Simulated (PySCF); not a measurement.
C2H4O2. Atoms are numbered in the order given.

```xyz
8

C      0.1102     1.3882     0.0000
C     -0.1217    -0.0929     0.0000
O      1.0342    -0.7763     0.0000
O     -1.1928    -0.6381     0.0000
H     -0.8517     1.9116     0.0000
H      0.6981     1.6736     0.8847
H      0.6981     1.6736    -0.8847
H      0.7932    -1.7155     0.0000
```
Charge 0, spin multiplicity 1.

Coordinates come from a PBE0-D3(BJ)/def2-SVP optimisation. One conformer was computed; it need not be the lowest.

Method: HF/def2-TZVPD (PySCF).

Mulliken values depend strongly on the basis, most of all with diffuse functions as here. ESP charges are fitted to the potential on shells at 1.4 to 2.0 van der Waals radii. Atomic charges (e):

```tsv
atom	IAO	Mulliken	ESP fit	meta-Löwdin
C1	-0.42	-0.39	-0.55	-0.33
C2	0.68	0.68	0.85	0.66
O3	-0.56	-0.50	-0.63	-0.52
O4	-0.55	-0.60	-0.62	-0.54
H5	0.16	0.14	0.16	0.12
H6	0.16	0.15	0.18	0.12
H7	0.16	0.15	0.18	0.12
H8	0.39	0.36	0.43	0.36
```
